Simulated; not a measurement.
Molecular dynamics of CH$_{5}$OSi, charge -1

input.yaml

```yaml
crystal:
  periodic: [false, false, false]
  atoms:
    - { symbol: C, position_ang: [-0.561141, 0.773836, -0.485766] }
    - { symbol: Si, position_ang: [0.698858, -0.556446, 0.184588] }
    - { symbol: O, position_ang: [-0.0557, -1.702081, 1.182865] }
    - { symbol: H, position_ang: [-1.320405, 0.314623, -1.156609] }
    - { symbol: H, position_ang: [-0.064266, 1.603924, -1.037366] }
    - { symbol: H, position_ang: [-1.116951, 1.215869, 0.377145] }
    - { symbol: H, position_ang: [1.666378, 0.443489, 0.926609] }
    - { symbol: H, position_ang: [0.753236, -2.093204, 0.008537] }
total_charge: -1
basis:
  gaussian: { orbitals: def2-SVP }
hamiltonian:
  xc: pbe
md:
  timestep: 0.5
  n_steps: 200
  ensemble: nve
  temperature: 300.0
  initial_velocities: maxwell_boltzmann
  seed: 4139
```

Launched with:

```bash
$ dft run input.yaml --threads 1 --pin off --max-ram 2048MiB --backend cpu --events-out ev --progress --plain --runs-dir out
```

It starts at the highest image of a converged band, a first-order saddle point between two minima.

Output, in part (one step line in 3, the closing report, with atoms numbered from 0; the dipole of an ion depends on the origin):

```
md step     0: t =     0.00 fs  T =   300.0 K  F+E_penalty+E_count = -11029.06135665 eV  E_kin = 0.232668 eV  conserved = -11028.82868865 eV  (27 SCF iters)
md step     3: t =     1.50 fs  T =   263.3 K  F+E_penalty+E_count = -11029.03255414 eV  E_kin = 0.204242 eV  conserved = -11028.82831218 eV  (30 SCF iters)
md step     6: t =     3.00 fs  T =   216.8 K  F+E_penalty+E_count = -11028.99610770 eV  E_kin = 0.168135 eV  conserved = -11028.82797245 eV  (31 SCF iters)
md step     9: t =     4.50 fs  T =   207.5 K  F+E_penalty+E_count = -11028.98935320 eV  E_kin = 0.160907 eV  conserved = -11028.82844597 eV  (31 SCF iters)
md step    12: t =     6.00 fs  T =   175.1 K  F+E_penalty+E_count = -11028.96408791 eV  E_kin = 0.135778 eV  conserved = -11028.82831018 eV  (30 SCF iters)
md step    15: t =     7.50 fs  T =   134.4 K  F+E_penalty+E_count = -11028.93209209 eV  E_kin = 0.104246 eV  conserved = -11028.82784568 eV  (31 SCF iters)
md step    18: t =     9.00 fs  T =   157.5 K  F+E_penalty+E_count = -11028.94997527 eV  E_kin = 0.122180 eV  conserved = -11028.82779530 eV  (30 SCF iters)
md step    21: t =    10.50 fs  T =   256.6 K  F+E_penalty+E_count = -11029.02697375 eV  E_kin = 0.198990 eV  conserved = -11028.82798346 eV  (31 SCF iters)
md step    24: t =    12.00 fs  T =   415.0 K  F+E_penalty+E_count = -11029.14930480 eV  E_kin = 0.321866 eV  conserved = -11028.82743877 eV  (30 SCF iters)
md step    27: t =    13.50 fs  T =   733.3 K  F+E_penalty+E_count = -11029.39532413 eV  E_kin = 0.568686 eV  conserved = -11028.82663832 eV  (29 SCF iters)
md step    30: t =    15.00 fs  T =  1298.6 K  F+E_penalty+E_count = -11029.83812953 eV  E_kin = 1.007114 eV  conserved = -11028.83101573 eV  (28 SCF iters)
md step    33: t =    16.50 fs  T =  1503.2 K  F+E_penalty+E_count = -11029.99909024 eV  E_kin = 1.165851 eV  conserved = -11028.83323875 eV  (28 SCF iters)
md step    36: t =    18.00 fs  T =  1699.8 K  F+E_penalty+E_count = -11030.14756533 eV  E_kin = 1.318324 eV  conserved = -11028.82924161 eV  (25 SCF iters)
md step    39: t =    19.50 fs  T =  2037.0 K  F+E_penalty+E_count = -11030.41613459 eV  E_kin = 1.579820 eV  conserved = -11028.83631443 eV  (28 SCF iters)
md step    42: t =    21.00 fs  T =  1511.3 K  F+E_penalty+E_count = -11029.99987915 eV  E_kin = 1.172108 eV  conserved = -11028.82777113 eV  (29 SCF iters)
md step    45: t =    22.50 fs  T =  1270.1 K  F+E_penalty+E_count = -11029.81184257 eV  E_kin = 0.985055 eV  conserved = -11028.82678708 eV  (28 SCF iters)
md step    48: t =    24.00 fs  T =  1570.7 K  F+E_penalty+E_count = -11030.04759001 eV  E_kin = 1.218167 eV  conserved = -11028.82942326 eV  (28 SCF iters)
md step    51: t =    25.50 fs  T =  1818.8 K  F+E_penalty+E_count = -11030.25137112 eV  E_kin = 1.410569 eV  conserved = -11028.84080179 eV  (29 SCF iters)
md step    54: t =    27.00 fs  T =  1047.7 K  F+E_penalty+E_count = -11029.63117922 eV  E_kin = 0.812519 eV  conserved = -11028.81866055 eV  (25 SCF iters)
md step    57: t =    28.50 fs  T =  1330.9 K  F+E_penalty+E_count = -11029.87265952 eV  E_kin = 1.032206 eV  conserved = -11028.84045317 eV  (28 SCF iters)
md step    60: t =    30.00 fs  T =   889.4 K  F+E_penalty+E_count = -11029.51907052 eV  E_kin = 0.689769 eV  conserved = -11028.82930192 eV  (29 SCF iters)
md step    63: t =    31.50 fs  T =   362.0 K  F+E_penalty+E_count = -11029.10638040 eV  E_kin = 0.280777 eV  conserved = -11028.82560380 eV  (29 SCF iters)
md step    66: t =    33.00 fs  T =   489.3 K  F+E_penalty+E_count = -11029.20714456 eV  E_kin = 0.379508 eV  conserved = -11028.82763686 eV  (29 SCF iters)
md step    69: t =    34.50 fs  T =   851.7 K  F+E_penalty+E_count = -11029.49831706 eV  E_kin = 0.660554 eV  conserved = -11028.83776262 eV  (29 SCF iters)
md step    72: t =    36.00 fs  T =   315.6 K  F+E_penalty+E_count = -11029.06732962 eV  E_kin = 0.244731 eV  conserved = -11028.82259856 eV  (26 SCF iters)
md step    75: t =    37.50 fs  T =   804.5 K  F+E_penalty+E_count = -11029.46245592 eV  E_kin = 0.623961 eV  conserved = -11028.83849455 eV  (28 SCF iters)
md step    78: t =    39.00 fs  T =  1011.2 K  F+E_penalty+E_count = -11029.61685567 eV  E_kin = 0.784211 eV  conserved = -11028.83264418 eV  (28 SCF iters)
md step    81: t =    40.50 fs  T =   663.3 K  F+E_penalty+E_count = -11029.34112059 eV  E_kin = 0.514467 eV  conserved = -11028.82665310 eV  (28 SCF iters)
md step    84: t =    42.00 fs  T =   795.3 K  F+E_penalty+E_count = -11029.44320003 eV  E_kin = 0.616826 eV  conserved = -11028.82637441 eV  (29 SCF iters)
md step    87: t =    43.50 fs  T =  1475.9 K  F+E_penalty+E_count = -11029.97533993 eV  E_kin = 1.144629 eV  conserved = -11028.83071105 eV  (28 SCF iters)
md step    90: t =    45.00 fs  T =  1896.5 K  F+E_penalty+E_count = -11030.30947034 eV  E_kin = 1.470838 eV  conserved = -11028.83863268 eV  (29 SCF iters)
md step    93: t =    46.50 fs  T =  1576.0 K  F+E_penalty+E_count = -11030.04393859 eV  E_kin = 1.222265 eV  conserved = -11028.82167323 eV  (27 SCF iters)
md step    96: t =    48.00 fs  T =  1923.3 K  F+E_penalty+E_count = -11030.32886482 eV  E_kin = 1.491603 eV  conserved = -11028.83726207 eV  (29 SCF iters)
md step    99: t =    49.50 fs  T =  1541.7 K  F+E_penalty+E_count = -11030.02463542 eV  E_kin = 1.195660 eV  conserved = -11028.82897536 eV  (29 SCF iters)
md step   102: t =    51.00 fs  T =  1133.1 K  F+E_penalty+E_count = -11029.70567486 eV  E_kin = 0.878794 eV  conserved = -11028.82688110 eV  (30 SCF iters)
md step   105: t =    52.50 fs  T =  1124.1 K  F+E_penalty+E_count = -11029.69967976 eV  E_kin = 0.871786 eV  conserved = -11028.82789408 eV  (30 SCF iters)
md step   108: t =    54.00 fs  T =  1334.3 K  F+E_penalty+E_count = -11029.86634385 eV  E_kin = 1.034848 eV  conserved = -11028.83149536 eV  (29 SCF iters)
md step   111: t =    55.50 fs  T =  1185.8 K  F+E_penalty+E_count = -11029.75376282 eV  E_kin = 0.919680 eV  conserved = -11028.83408324 eV  (29 SCF iters)
md step   114: t =    57.00 fs  T =   851.0 K  F+E_penalty+E_count = -11029.48297108 eV  E_kin = 0.660030 eV  conserved = -11028.82294126 eV  (27 SCF iters)
md step   117: t =    58.50 fs  T =  1341.1 K  F+E_penalty+E_count = -11029.87731359 eV  E_kin = 1.040130 eV  conserved = -11028.83718370 eV  (28 SCF iters)
md step   120: t =    60.00 fs  T =  1101.9 K  F+E_penalty+E_count = -11029.68537902 eV  E_kin = 0.854565 eV  conserved = -11028.83081383 eV  (29 SCF iters)
md step   123: t =    61.50 fs  T =   616.2 K  F+E_penalty+E_count = -11029.30502138 eV  E_kin = 0.477938 eV  conserved = -11028.82708366 eV  (30 SCF iters)
md step   126: t =    63.00 fs  T =   575.4 K  F+E_penalty+E_count = -11029.27225019 eV  E_kin = 0.446258 eV  conserved = -11028.82599195 eV  (30 SCF iters)
md step   129: t =    64.50 fs  T =  1113.8 K  F+E_penalty+E_count = -11029.69601413 eV  E_kin = 0.863790 eV  conserved = -11028.83222377 eV  (29 SCF iters)
md step   132: t =    66.00 fs  T =  1177.8 K  F+E_penalty+E_count = -11029.75178295 eV  E_kin = 0.913432 eV  conserved = -11028.83835106 eV  (28 SCF iters)
md step   135: t =    67.50 fs  T =  1048.9 K  F+E_penalty+E_count = -11029.63985043 eV  E_kin = 0.813510 eV  conserved = -11028.82634009 eV  (28 SCF iters)
md step   138: t =    69.00 fs  T =  1603.3 K  F+E_penalty+E_count = -11030.08072992 eV  E_kin = 1.243447 eV  conserved = -11028.83728331 eV  (28 SCF iters)
md step   141: t =    70.50 fs  T =  1225.3 K  F+E_penalty+E_count = -11029.77722177 eV  E_kin = 0.950284 eV  conserved = -11028.82693777 eV  (29 SCF iters)
md step   144: t =    72.00 fs  T =  1238.4 K  F+E_penalty+E_count = -11029.78723570 eV  E_kin = 0.960471 eV  conserved = -11028.82676470 eV  (29 SCF iters)
md step   147: t =    73.50 fs  T =  1754.4 K  F+E_penalty+E_count = -11030.19310194 eV  E_kin = 1.360678 eV  conserved = -11028.83242431 eV  (26 SCF iters)
md step   150: t =    75.00 fs  T =  1725.8 K  F+E_penalty+E_count = -11030.17933659 eV  E_kin = 1.338458 eV  conserved = -11028.84087877 eV  (28 SCF iters)
md step   153: t =    76.50 fs  T =  1205.4 K  F+E_penalty+E_count = -11029.75703635 eV  E_kin = 0.934839 eV  conserved = -11028.82219715 eV  (28 SCF iters)
md step   156: t =    78.00 fs  T =  1689.4 K  F+E_penalty+E_count = -11030.14968595 eV  E_kin = 1.310268 eV  conserved = -11028.83941842 eV  (29 SCF iters)
md step   159: t =    79.50 fs  T =  1082.5 K  F+E_penalty+E_count = -11029.66755312 eV  E_kin = 0.839575 eV  conserved = -11028.82797776 eV  (29 SCF iters)
md step   162: t =    81.00 fs  T =   648.9 K  F+E_penalty+E_count = -11029.32909028 eV  E_kin = 0.503285 eV  conserved = -11028.82580478 eV  (29 SCF iters)
md step   165: t =    82.50 fs  T =   863.2 K  F+E_penalty+E_count = -11029.49771664 eV  E_kin = 0.669500 eV  conserved = -11028.82821638 eV  (29 SCF iters)
md step   168: t =    84.00 fs  T =  1218.2 K  F+E_penalty+E_count = -11029.78352631 eV  E_kin = 0.944803 eV  conserved = -11028.83872352 eV  (28 SCF iters)
md step   171: t =    85.50 fs  T =   602.0 K  F+E_penalty+E_count = -11029.28875149 eV  E_kin = 0.466875 eV  conserved = -11028.82187671 eV  (29 SCF iters)
md step   174: t =    87.00 fs  T =   969.8 K  F+E_penalty+E_count = -11029.59037123 eV  E_kin = 0.752109 eV  conserved = -11028.83826236 eV  (29 SCF iters)
md step   177: t =    88.50 fs  T =  1017.8 K  F+E_penalty+E_count = -11029.62088663 eV  E_kin = 0.789364 eV  conserved = -11028.83152299 eV  (29 SCF iters)
md step   180: t =    90.00 fs  T =   673.0 K  F+E_penalty+E_count = -11029.34863027 eV  E_kin = 0.521953 eV  conserved = -11028.82667749 eV  (28 SCF iters)
md step   183: t =    91.50 fs  T =   810.5 K  F+E_penalty+E_count = -11029.45534156 eV  E_kin = 0.628601 eV  conserved = -11028.82674044 eV  (29 SCF iters)
md step   186: t =    93.00 fs  T =  1396.7 K  F+E_penalty+E_count = -11029.91657256 eV  E_kin = 1.083256 eV  conserved = -11028.83331640 eV  (26 SCF iters)
md step   189: t =    94.50 fs  T =  1339.3 K  F+E_penalty+E_count = -11029.87674190 eV  E_kin = 1.038699 eV  conserved = -11028.83804270 eV  (29 SCF iters)
md step   192: t =    96.00 fs  T =  1067.8 K  F+E_penalty+E_count = -11029.65427100 eV  E_kin = 0.828139 eV  conserved = -11028.82613235 eV  (28 SCF iters)
md step   195: t =    97.50 fs  T =  1551.2 K  F+E_penalty+E_count = -11030.04060403 eV  E_kin = 1.203043 eV  conserved = -11028.83756080 eV  (29 SCF iters)
md step   198: t =    99.00 fs  T =  1080.8 K  F+E_penalty+E_count = -11029.66590311 eV  E_kin = 0.838200 eV  conserved = -11028.82770296 eV  (29 SCF iters)
md step   200: t =   100.00 fs  T =   862.8 K  F+E_penalty+E_count = -11029.49552661 eV  E_kin = 0.669148 eV  conserved = -11028.82637891 eV  (27 SCF iters)
Total energy: -11029.49555747 eV, -405.3264856765 hartree
Atom 0 at    -0.651714     0.653857    -0.362755 Å, force     0.295815     0.987352     0.434900 eV/Å
Atom 1 at     0.893985    -0.545939     0.043464 Å, force    -0.341307    -0.312793     0.464840 eV/Å
Atom 2 at    -0.288669    -1.590218     1.208014 Å, force     3.888433    -2.924327    -0.957693 eV/Å
Atom 3 at    -1.177123     0.819911    -1.356802 Å, force     0.267784    -0.783032     0.625123 eV/Å
Atom 4 at    -0.413162     1.695579    -0.018318 Å, force    -0.042848    -0.203632    -0.071720 eV/Å
Atom 5 at    -1.261371     0.198934     0.458597 Å, force    -0.574669     0.243686    -0.569889 eV/Å
Atom 6 at     1.742359     0.678411     0.961034 Å, force    -0.809529    -0.876692    -0.246792 eV/Å
Atom 7 at     0.367568    -2.546734     1.140889 Å, force    -2.683680     3.869438     0.321231 eV/Å
Dipole moment:    -0.393959    -0.090649    -0.014448 e Å
```

The run went to its last step. The conserved energy stayed within 1.7 meV per atom of its start (net change 0.29 meV per atom), so the integration is sound. The kinetic energy rose, since the run started high on the potential surface and went downhill. A run of 0.1 ps of so small a system gives no equilibrium averages. The orbitals stay closed-shell, which can raise the energy where a bond breaks towards radicals; this wasn't checked here. Limits of this set-up: an anion without diffuse functions.

Between its relaxed ends the band would form Si2–H8 and break O3–H8. These pairs go: Si2–H8 1.55 → 2.34 Å, O3–H8 1.48 → 1.16 Å. In the last frame they stand as before the step (other bonds may differ from the relaxed reactants and products). It ends as one piece, CH5OSi (total charge -1). Pairs count as bonded within 1.25 times the sum of covalent radii (0.12 Å more for H–H).

Last frame:

```xyz
8
Properties=species:S:1:pos:R:3
C -0.652 0.654 -0.363
Si 0.894 -0.546 0.043
O -0.289 -1.590 1.208
H -1.177 0.820 -1.357
H -0.413 1.696 -0.018
H -1.261 0.199 0.459
H 1.742 0.678 0.961
H 0.368 -2.547 1.141
```

Run time: 6.9 min on 1 thread of AMD EPYC (Zen 3) (shared host), peak memory 0.13 GiB.
